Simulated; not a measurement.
Pulling on the Be1–H2 bond in BeH (multiplicity 2 held). Energies count from the point at 1.347 Å.


U- levels take the lowest unrestricted solution at each point, which mixes spins at long bonds. Active spaces are followed from rest. Full CI gives the lowest state of the spin. Levels need not reach the same state.

Frozen-core correlation.

The values were computed with an electronic-structure code. Values without a source in brackets are computed.

Energies in kcal/mol.

| R (Å) | U-HF/cc-pVDZ | U-MP2/cc-pVDZ | FIC-MRCISD on CASSCF(3,5)/cc-pVDZ | FCI/cc-pVDZ |
|---|---|---|---|---|
| 1.078 | 19.5 | 19.3 | 19.4 | 19.5 |
| 1.213 | 4.1 | 4.0 | 4.1 | 4.2 |
| 1.347 | 0.0 | 0.0 | 0.0 | 0.0 |
| 1.482 | 2.4 | 2.4 | 1.9 | 2.0 |
| 1.617 | 8.4 | 8.3 | 7.4 | 7.3 |
| 1.819 | 20.4 | 20.5 | 18.3 | 17.9 |
| 2.021 | 31.7 | 33.7 | 28.1 | 28.5 |
| 2.358 | 42.8 | 47.8 | 40.3 | 40.7 |
| 2.695 | 46.9 | 52.2 | 44.4 | 44.9 |
| 3.099 | 48.4 | 53.0 | 45.0 | 45.6 |
| 3.638 | 48.8 | 52.5 | 44.8 | 45.5 |
| 4.312 | 48.9 | 52.2 | 44.7 | 45.4 |
| 5.390 | 48.9 | 52.1 | 44.7 | 45.4 |

Doubts at one or more of the structures used: a spin-contaminated determinant (U-HF/cc-pVDZ, U-MP2/cc-pVDZ).
